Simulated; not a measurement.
Results of B3LYP (VWN-RPA form) (plane waves, PAW) for rock-salt CsF.

Total energies, extrapolated to zero smearing (they compare only within this program, potentials and cutoff; free atoms with spin allowed, lowest state found):

```json
[
 {"system": "rock-salt CsF, relaxed", "energy (eV/atom)": "-3250.1712"},
 {"system": "free Cs atom", "energy (eV/atom)": "-5686.3097"},
 {"system": "free F atom", "energy (eV/atom)": "-807.1606"}
]
```

### Question
Work out the cohesive energy per atom.

### Answer
E_coh = [1 × (-5686.3097) + 1 × (-807.1606)]/2 − (-3250.1712) = 3.44 eV/atom. The reference value is 3.69 ± 0.03 eV/atom (worked out here from tabulated enthalpies at 298 K, copied from a table, unchecked, brought to a static lattice with a Debye model, atoms in their spin–orbit ground levels; inputs from the CRC Handbook), a difference of -0.25 eV/atom.

The PAW data were made under PBE.
